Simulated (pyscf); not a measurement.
Optimised with ωB97X-D3(BJ)/def2-SVP in PySCF.

Problem. For Cl–C(Cl)(Cl)–Cl + F• → Cl• + F–C(Cl)(Cl)–Cl, a substitution at C (doublet surface; C–Cl broken, C–F formed), PBE/def2-TZVP gives ΔE‡ = 8.3 kcal/mol and ΔE = -40.8 kcal/mol (zero: the separated reactants). In which direction and how far do B3LYP-D3(BJ)/def2-TZVP, M06-2X/def2-TZVP, ωB97M-D3(BJ)/def2-TZVP move these?

Solution. B3LYP-D3(BJ): ΔE‡ = 25.5 kcal/mol, ΔE = -38.4 kcal/mol; M06-2X: ΔE‡ = 41.6 kcal/mol, ΔE = -38.1 kcal/mol; ωB97M-D3(BJ): ΔE‡ = 39.1 kcal/mol, ΔE = -37.7 kcal/mol. PBE's barrier lies under all of them, by 17.2 to 33.2 kcal/mol. Its reaction energy lies under all of them, by 2.4 to 3.1 kcal/mol. Low barriers are usual for a GGA, whose delocalisation error favours stretched bonds. On the reactant side the descent ends in what is likely a three-electron adduct, which functionals tend to overbind, 5.0 kcal/mol under the separated species and 46.3 kcal/mol under the saddle at ωB97X-D3(BJ)/def2-TZVP. At ωB97X-D3(BJ)/def2-TZVP the barrier from the zero used here is 41.2 kcal/mol. One saddle was located; it need not be the lowest between these sides. The angle at the attacked C is 156°. Left out: the spin-orbit lowering of Cl, F.
